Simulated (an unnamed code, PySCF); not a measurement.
Pair of molecules: H2O (SMILES O) (first 3 atoms) with CH5N (SMILES CN); geometry from B3LYP-D3(BJ)/def2-TZVP.
(charge 0, multiplicity 1):
```xyz
10

O      0.036     0.487     0.461
H     -0.301     0.527     1.380
H     -0.521    -0.152     0.008
C      0.351    -0.383     3.823
N     -0.584     0.604     3.272
H      1.335    -0.223     3.382
H      0.024    -1.383     3.536
H      0.448    -0.353     4.914
H     -0.304     1.545     3.522
H     -1.518     0.465     3.637
```

Basis-set superposition error: the interaction energy with monomers in their own basis, and in the dimer's basis (counterpoise).

The values were computed with the unnamed code; PySCF for 6-31G* rows, M06-2X. Each number belongs to the level named beside it.

```csv
level,uncorrected (kcal/mol),counterpoise (kcal/mol),difference
HF/6-31G*,-6.63,-5.50,1.13
BLYP/def2-TZVPPD,-6.09,-5.97,0.12
revPBE/def2-TZVPPD,-5.50,-5.39,0.11
B97M-V/def2-TZVPPD,-7.19,-7.11,0.09
PBE0/def2-TZVPPD,-7.41,-7.32,0.09
M06-2X/def2-TZVPPD,-7.50,-7.39,0.10
MP2/6-31G*,-9.01,-6.61,2.40
SCS-MP2/aug-cc-pVDZ,-7.26,-5.86,1.39
CCSD/aug-cc-pVDZ,-7.33,-6.05,1.28
CCSD(T)/aug-cc-pVDZ,-7.82,-6.41,1.41
```

The error is largest for MP2/6-31G* (2.40 kcal/mol) and smallest for B97M-V/def2-TZVPPD (0.09 kcal/mol).
